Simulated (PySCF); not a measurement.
# H2O: NMR shifts at several levels of theory, part 2 of 2

PySCF 2.14.0. Atoms count from 0. Earlier steps stand in the parts before.

## (8) Shielding tensors: BP86/pcJ-1

Job settings and geometry (Å):

```
{"job": {"kind": "nmr", "xc": "BP86", "basis": "pcJ-1", "pop": false}, "charge": 0, "multiplicity": 1}
O      0.004291     0.378521    -0.002555
H     -0.768585    -0.189524    -0.011120
H      0.775774    -0.191535     0.001121
```

With the program's defaults for keys left out, this is: GIAO BP86/pcJ-1 NMR shielding, non-relativistic, gas phase.

Standard output:

```text
coarse grid: 2328 points
cycle   1  E = -76.3040055026  dE =  5.879e-02  |g| = 7.802e-01  |ddm| = 9.859e-01
cycle   2  E = -76.0847724106  dE =  2.192e-01  |g| = 1.349e+00  |ddm| = 1.044e+00
cycle   3  E = -76.4078150145  dE = -3.230e-01  |g| = 3.561e-02  |ddm| = 7.151e-01
cycle   4  E = -76.4080406304  dE = -2.256e-04  |g| = 7.311e-03  |ddm| = 1.904e-02
cycle   5  E = -76.4080479429  dE = -7.313e-06  |g| = 9.320e-04  |ddm| = 3.140e-03
final grid: 21952 points
cycle   6  E = -76.4289263534  dE = -7.054e-05  |g| = 4.504e-03  |ddm| = 7.350e-03
cycle   7  E = -76.4289238846  dE =  2.469e-06  |g| = 5.225e-03  |ddm| = 3.722e-03
cycle   8  E = -76.4289277126  dE = -3.828e-06  |g| = 1.351e-03  |ddm| = 2.827e-03
cycle   9  E = -76.4289280184  dE = -3.058e-07  |g| = 2.347e-05  |ddm| = 6.214e-04
cycle  10  E = -76.4289280185  dE = -1.053e-10  |g| = 9.163e-07  |ddm| = 1.436e-05
converged SCF energy = -76.4289280185

GIAO shielding tensors (ppm)
atom      isotropic    diamagn.    paramagn.     s11        s22        s33       span
  0 O      336.448     387.845     -51.397    312.260    342.108    354.977     42.717
  1 H       31.296      30.283       1.013     24.133     25.627     44.128     19.995
  2 H       31.295      30.280       1.015     24.132     25.627     44.126     19.994
```

It took 0.4 s on 1 thread, shared host.

This run: δ O0 0.0, H1 0.53 ppm (means over like atoms).

## (9) Shielding tensors: OPBE/pcJ-1

Job settings and geometry (Å):

```
{"job": {"kind": "nmr", "xc": "OPBE", "basis": "pcJ-1", "pop": false}, "charge": 0, "multiplicity": 1}
O      0.004291     0.378521    -0.002555
H     -0.768585    -0.189524    -0.011120
H      0.775774    -0.191535     0.001121
```

Level: GIAO OPBE/pcJ-1 NMR shielding, non-relativistic, gas phase.

Standard output:

```text
coarse grid: 2328 points
cycle   1  E = -76.2763135257  dE =  4.109e-02  |g| = 7.269e-01  |ddm| = 1.005e+00
cycle   2  E = -76.1169862344  dE =  1.593e-01  |g| = 1.183e+00  |ddm| = 9.859e-01
cycle   3  E = -76.3695315233  dE = -2.525e-01  |g| = 2.839e-02  |ddm| = 6.553e-01
cycle   4  E = -76.3696662490  dE = -1.347e-04  |g| = 6.581e-03  |ddm| = 1.429e-02
cycle   5  E = -76.3696718427  dE = -5.594e-06  |g| = 8.041e-04  |ddm| = 2.765e-03
final grid: 21952 points
cycle   6  E = -76.3902147694  dE = -1.027e-04  |g| = 1.584e-02  |ddm| = 1.570e-02
cycle   7  E = -76.3901587798  dE =  5.599e-05  |g| = 2.369e-02  |ddm| = 1.710e-02
cycle   8  E = -76.3902482454  dE = -8.947e-05  |g| = 1.281e-03  |ddm| = 1.132e-02
cycle   9  E = -76.3902485365  dE = -2.911e-07  |g| = 1.785e-05  |ddm| = 6.368e-04
cycle  10  E = -76.3902485365  dE = -6.320e-11  |g| = 3.515e-06  |ddm| = 1.438e-05
converged SCF energy = -76.3902485365

GIAO shielding tensors (ppm)
atom      isotropic    diamagn.    paramagn.     s11        s22        s33       span
  0 O      336.429     387.406     -50.976    311.928    342.384    354.976     43.048
  1 H       31.320      30.349       0.971     24.138     25.637     44.184     20.046
  2 H       31.319      30.346       0.973     24.137     25.636     44.182     20.045
```

Wall time 0.4 s (1 thread, shared host).

This run: δ O0 0.0, H1 0.46 ppm (means over like atoms).

## (10) Shielding tensors: KT2/pcJ-1

Job settings and geometry (Å):

```
{"job": {"kind": "nmr", "xc": "KT2", "basis": "pcJ-1", "pop": false}, "charge": 0, "multiplicity": 1}
O      0.004291     0.378521    -0.002555
H     -0.768585    -0.189524    -0.011120
H      0.775774    -0.191535     0.001121
```

Method: GIAO KT2/pcJ-1 NMR shielding, non-relativistic, gas phase.

Standard output:

```text
coarse grid: 2328 points
cycle   1  E = -77.3218072891  dE =  6.434e-02  |g| = 8.135e-01  |ddm| = 9.888e-01
cycle   2  E = -77.1092043717  dE =  2.126e-01  |g| = 1.328e+00  |ddm| = 1.088e+00
cycle   3  E = -77.4359612319  dE = -3.268e-01  |g| = 3.531e-02  |ddm| = 7.464e-01
cycle   4  E = -77.4362096311  dE = -2.484e-04  |g| = 7.677e-03  |ddm| = 2.285e-02
cycle   5  E = -77.4362169509  dE = -7.320e-06  |g| = 1.232e-03  |ddm| = 2.965e-03
final grid: 21952 points
cycle   6  E = -77.4739000063  dE = -2.692e-04  |g| = 1.106e-02  |ddm| = 1.486e-02
cycle   7  E = -77.4738818102  dE =  1.820e-05  |g| = 1.359e-02  |ddm| = 9.597e-03
cycle   8  E = -77.4739101114  dE = -2.830e-05  |g| = 2.522e-03  |ddm| = 7.276e-03
cycle   9  E = -77.4739112176  dE = -1.106e-06  |g| = 5.475e-05  |ddm| = 1.227e-03
cycle  10  E = -77.4739112182  dE = -5.843e-10  |g| = 9.959e-06  |ddm| = 3.437e-05
converged SCF energy = -77.4739112182

GIAO shielding tensors (ppm)
atom      isotropic    diamagn.    paramagn.     s11        s22        s33       span
  0 O      337.052     391.224     -54.173    313.947    344.297    352.911     38.963
  1 H       31.341      30.218       1.123     24.190     25.801     44.032     19.843
  2 H       31.340      30.214       1.126     24.189     25.801     44.030     19.841
```

It took 0.5 s on 1 thread, shared host.

In short: δ O0 0.0, H1 0.45 ppm (means over like atoms).

## (11) Nuclear shieldings: KT3/pcJ-1

Job settings and geometry (Å):

```
{"job": {"kind": "nmr", "xc": "KT3", "basis": "pcJ-1", "pop": false}, "charge": 0, "multiplicity": 1}
O      0.004291     0.378521    -0.002555
H     -0.768585    -0.189524    -0.011120
H      0.775774    -0.191535     0.001121
```

With the program's defaults for keys left out, this is: GIAO KT3/pcJ-1 NMR shielding, non-relativistic, gas phase.

Standard output:

```text
coarse grid: 2328 points
cycle   1  E = -77.2540598188  dE =  6.183e-02  |g| = 8.106e-01  |ddm| = 1.000e+00
cycle   2  E = -77.0460345341  dE =  2.080e-01  |g| = 1.313e+00  |ddm| = 1.119e+00
cycle   3  E = -77.3681584866  dE = -3.221e-01  |g| = 3.423e-02  |ddm| = 7.714e-01
cycle   4  E = -77.3683957279  dE = -2.372e-04  |g| = 7.289e-03  |ddm| = 2.202e-02
cycle   5  E = -77.3684024708  dE = -6.743e-06  |g| = 9.968e-04  |ddm| = 2.822e-03
final grid: 21952 points
cycle   6  E = -77.4030234579  dE = -2.498e-04  |g| = 1.484e-02  |ddm| = 1.707e-02
cycle   7  E = -77.4029811109  dE =  4.235e-05  |g| = 2.049e-02  |ddm| = 1.484e-02
cycle   8  E = -77.4030483124  dE = -6.720e-05  |g| = 2.105e-03  |ddm| = 1.045e-02
cycle   9  E = -77.4030490994  dE = -7.870e-07  |g| = 4.826e-05  |ddm| = 1.069e-03
cycle  10  E = -77.4030490999  dE = -4.455e-10  |g| = 8.995e-06  |ddm| = 3.093e-05
converged SCF energy = -77.4030490999

GIAO shielding tensors (ppm)
atom      isotropic    diamagn.    paramagn.     s11        s22        s33       span
  0 O      335.515     390.374     -54.859    311.926    343.602    351.016     39.091
  1 H       31.464      30.337       1.127     24.353     25.996     44.043     19.691
  2 H       31.463      30.334       1.129     24.352     25.995     44.042     19.690
```

Wall time 0.6 s (1 thread, shared host).

This run: δ O0 0.0, H1 0.48 ppm (means over like atoms).

## (12) NMR shieldings: B97-D/pcJ-1

Job settings and geometry (Å):

```
{"job": {"kind": "nmr", "xc": "B97-D", "basis": "pcJ-1", "pop": false}, "charge": 0, "multiplicity": 1}
O      0.004291     0.378521    -0.002555
H     -0.768585    -0.189524    -0.011120
H      0.775774    -0.191535     0.001121
```

Level: GIAO B97-D/pcJ-1 NMR shielding, non-relativistic, gas phase.

Standard output:

```text
coarse grid: 2328 points
cycle   1  E = -76.2595279006  dE =  5.861e-02  |g| = 7.852e-01  |ddm| = 9.908e-01
cycle   2  E = -76.0545467755  dE =  2.050e-01  |g| = 1.316e+00  |ddm| = 1.055e+00
cycle   3  E = -76.3665877125  dE = -3.120e-01  |g| = 3.322e-02  |ddm| = 7.176e-01
cycle   4  E = -76.3667867177  dE = -1.990e-04  |g| = 7.793e-03  |ddm| = 1.887e-02
cycle   5  E = -76.3667941396  dE = -7.422e-06  |g| = 1.363e-03  |ddm| = 3.026e-03
final grid: 21952 points
cycle   6  E = -76.3870042454  dE = -7.120e-05  |g| = 4.371e-03  |ddm| = 8.980e-03
cycle   7  E = -76.3870021726  dE =  2.073e-06  |g| = 4.800e-03  |ddm| = 3.437e-03
cycle   8  E = -76.3870053995  dE = -3.227e-06  |g| = 1.313e-03  |ddm| = 2.681e-03
cycle   9  E = -76.3870056908  dE = -2.913e-07  |g| = 1.972e-05  |ddm| = 6.154e-04
cycle  10  E = -76.3870056909  dE = -8.113e-11  |g| = 2.209e-06  |ddm| = 1.265e-05
converged SCF energy = -76.3870056909

GIAO shielding tensors (ppm)
atom      isotropic    diamagn.    paramagn.     s11        s22        s33       span
  0 O      334.525     387.708     -53.183    310.088    339.946    353.542     43.454
  1 H       31.312      30.268       1.043     24.171     25.704     44.060     19.889
  2 H       31.311      30.265       1.046     24.170     25.704     44.058     19.888
```

Run time: 0.6 s. Hardware: 1 thread, shared host.

This run: δ O0 0.0, H1 0.66 ppm (means over like atoms).

## (13) NMR shieldings: B3LYP/pcJ-1

Job settings and geometry (Å):

```
{"job": {"kind": "nmr", "xc": "B3LYP", "basis": "pcJ-1", "pop": false}, "charge": 0, "multiplicity": 1}
O      0.004291     0.378521    -0.002555
H     -0.768585    -0.189524    -0.011120
H      0.775774    -0.191535     0.001121
```

Level: GIAO B3LYP/pcJ-1 NMR shielding, non-relativistic, gas phase.

Standard output:

```text
coarse grid: 2328 points
cycle   1  E = -76.3260220449  dE =  1.426e-02  |g| = 7.139e-01  |ddm| = 9.770e-01
cycle   2  E = -76.2366042888  dE =  8.942e-02  |g| = 1.025e+00  |ddm| = 8.115e-01
cycle   3  E = -76.4126385091  dE = -1.760e-01  |g| = 2.618e-02  |ddm| = 4.925e-01
cycle   4  E = -76.4127445637  dE = -1.061e-04  |g| = 4.415e-03  |ddm| = 1.196e-02
cycle   5  E = -76.4127470689  dE = -2.505e-06  |g| = 3.880e-04  |ddm| = 1.686e-03
final grid: 21952 points
cycle   6  E = -76.4282736479  dE = -4.356e-05  |g| = 1.625e-03  |ddm| = 4.721e-03
cycle   7  E = -76.4282735882  dE =  5.967e-08  |g| = 1.312e-03  |ddm| = 1.050e-03
cycle   8  E = -76.4282738187  dE = -2.305e-07  |g| = 5.499e-04  |ddm| = 7.941e-04
cycle   9  E = -76.4282738635  dE = -4.482e-08  |g| = 5.922e-06  |ddm| = 2.298e-04
cycle  10  E = -76.4282738635  dE = -6.850e-12  |g| = 1.204e-06  |ddm| = 4.306e-06
converged SCF energy = -76.4282738635

GIAO shielding tensors (ppm)
atom      isotropic    diamagn.    paramagn.     s11        s22        s33       span
  0 O      337.715     387.833     -50.117    314.783    342.555    355.808     41.025
  1 H       31.080      30.163       0.917     23.841     25.273     44.128     20.287
  2 H       31.079      30.160       0.920     23.840     25.273     44.126     20.286
```

Run time: 0.4 s. Hardware: 1 thread, shared host.

Key values: δ O0 0.0, H1 0.88 ppm (means over like atoms).

## (14) Side by side: NMR shifts

Isotropic shieldings (ppm), means over like atoms, with basis size and wall time:

```csv
run,H1,O0,functions,time
X3LYP/pcSseg-3,30.72,325.9,138,1.6 s
PW91/pcSseg-3,30.92,326.8,138,2 s
HF/pcJ-1,30.44,337.1,47,0.1 s
LDA/pcJ-1,30.74,344.6,47,0.3 s
PBE/pcJ-1,31.27,338.4,47,0.4 s
BLYP/pcJ-1,31.37,337.5,47,0.4 s
BP86/pcJ-1,31.30,336.4,47,0.4 s
OPBE/pcJ-1,31.32,336.4,47,0.4 s
KT2/pcJ-1,31.34,337.1,47,0.5 s
KT3/pcJ-1,31.46,335.5,47,0.6 s
B97-D/pcJ-1,31.31,334.5,47,0.6 s
B3LYP/pcJ-1,31.08,337.7,47,0.4 s
```

## (15) What came out

The summary covers parts 1 to 2.

| quantity | value |
| --- | --- |
| shieldings of H, O (X3LYP/pcSseg-3, a mean where the table joins atoms) | H1 30.7, O0 325.9 ppm |
| range of the shielding of O0 | 325.9 to 344.6 ppm |

Single values in the summary come from the first run of each kind that ended normally (X3LYP/pcSseg-3), which need not be the best level. At X3LYP/pcSseg-3: The largest span, 66 ppm, is at O0, where the paramagnetic term is -61 ppm. In ppm, O0 moves most: its shielding spreads over 18.7 ppm, from 325.9 (X3LYP/pcSseg-3) to 344.6 (LDA/pcJ-1).
